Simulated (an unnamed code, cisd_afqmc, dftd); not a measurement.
Species: C₂H₆, charge 0, singlet. C2H6 (ethane, SMILES CC).
B3LYP-D3(BJ)/def2-TZVP minimum from the unnamed code:
```xyz
8

C      0.0020    -0.0069     0.7631
C     -0.0020     0.0069    -0.7631
H      0.0089     1.0066     1.1692
H     -0.8808    -0.5139     1.1578
H      0.8809    -0.5241     1.1531
H     -0.0089    -1.0066    -1.1692
H     -0.8809     0.5241    -1.1531
H      0.8808     0.5139    -1.1578
```
Charge 0, spin multiplicity 1.

Property: enthalpy of formation at 298 K (by atomisation, with harmonic B3LYP-D3(BJ) thermal terms and the atoms' measured values of the G2/97 table; no spin-orbit terms), in kcal/mol. UHF or UKS for unpaired electrons; spin-orbit terms are left out. Cores are frozen in correlated methods. Rows without X2C or -DK are non-relativistic. AFQMC/CISD: phaseless, guided by CISD from CCSD amplitudes; bars are statistical, one sigma. Outlying blocks are dropped, and bars are widened where a walk drifts. Over all cases where full CI ran beside it in this data, AFQMC minus full CI had a median of +0.1 mEh and passed +0.4 mEh in a tenth of the cases. CBS(X,Y): correlation extrapolated as X^-3, Hartree-Fock from the larger set (Q,5: extrapolated as (X+1)exp(-9√X)). A bracket is a step between two methods taken in the basis named. Functionals run without relativity, which enters their misses. Double hybrids freeze cores in their MP2 part. 'core' is core correlation in cc-pwCVTZ, 'X2C' scalar relativity in cc-pVTZ-DK, both at CCSD(T). For partners of very few electrons the exact lower level stands in for a higher one.

Measured: -20.0 kcal/mol, -83.8 kJ/mol (Active Thermochemical Tables 1.112 (ions: stationary electron), as tabulated in the package chemicals); atomic spin-orbit terms, which the calculations lack, would raise the computed values.

```csv
level,program,enthalpy of formation at 298 K (kcal/mol),error against that value
B3LYP-D4/def2-TZVPD,unnamed code + dftd4,-20.5,-0.5
CAM-B3LYP-D3(BJ)/def2-TZVPD,unnamed code + dftd3,-22.5,-2.5
B2GP-PLYP-D3(BJ)/def2-TZVPD,unnamed code + dftd3,-10.4,9.6
"MP2/CBS(cc-pVTZ,cc-pVQZ)",unnamed code,-20.0,0.0
CCSD/cc-pVDZ,unnamed code,27.9,47.9
"CCSD/CBS(cc-pVQZ,cc-pV5Z)",unnamed code,-11.6,8.4
"CCSD(T)/CBS(cc-pVTZ,cc-pVQZ) + core + X2C",unnamed code,-20.8,-0.8
CCSDT(Q)/cc-pVDZ,unnamed code,23.6,43.6
"CCSD(T)/CBS(cc-pVQZ,cc-pV5Z) + [AFQMC/CISD - CCSD(T)]/cc-pVDZ + core + X2C",unnamed code + cisd_afqmc,-19.8 ± 0.3,0.2
"CCSD(T)/CBS(cc-pVQZ,cc-pV5Z) + [CCSDT(Q) - CCSD(T)]/cc-pVDZ + core + X2C",unnamed code,-20.3,-0.3
```
